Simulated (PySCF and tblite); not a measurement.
Results of a calculation; reference values are marked as such.
C3H4O2, numbered as in [CH2:1]=[CH:2][O:3][CH:4]=[O:5].

The ensemble was built from 90 distance-geometry starts (ETKDG, MMFF94s, GFN2-xTB) and rests on GFN2-xTB geometries. Energies: CAM-B3LYP-D3(BJ)/def2-TZVP (IEF-PCM, chloroform), with GFN2-xTB thermal terms (modes under about 100 cm⁻¹ blended into free rotors). Symmetry numbers and mirror images are counted. Conformers within 3 kcal/mol (GFN2-xTB free energy) were kept, 10 at most. GIAO shieldings: wB97X-D/pcSseg-1 (IEF-PCM, chloroform). Shifts are against TMS (¹H), TMS (¹³C) at the same level; of two unlike H on one atom, a is the less shielded. (PySCF 2.14, tblite 0.8.)

Q: What shifts does this protocol give at 298.15 K under fast conformational exchange?

A: ¹H: 8.13 (H4, 1H), 8.02 (H2, 1H), 5.42 (H1a, 1H), 5.24 (H1b, 1H) ppm. ¹³C: 166.3 (C4), 149.0 (C2), 106.7 (C1) ppm.

Q: How do the conformers differ?

A: Torsions listed: C1–C2–O3–C4, C2–O3–C4–O5.
| conformer | shape | weight % |
| --- | --- | --- |
| 1 | 180°, 0° | 99.4 |
| 2 | 0°, 0° | 0.6 |

| signal | 1 | 2 | average |
| --- | --- | --- | --- |
| H1a | 5.42 | 6.68 | 5.42 |
| H1b | 5.24 | 5.36 | 5.24 |
| H2 | 8.03 | 6.69 | 8.02 |
| H4 | 8.13 | 8.30 | 8.13 |
| C1 | 106.6 | 112.4 | 106.7 |
| C2 | 149.0 | 153.7 | 149.0 |
| C4 | 166.3 | 168.6 | 166.3 |

Shifts are unscaled: against experiment ¹³C can be off by 15 ppm or more and ¹H by 0.8 ppm.

Timing: the calculation behind this (9 atoms in its input) needed 2.4 min (wall time) on one thread of Arm Neoverse N1. The host was shared with other jobs, which can slow a run.
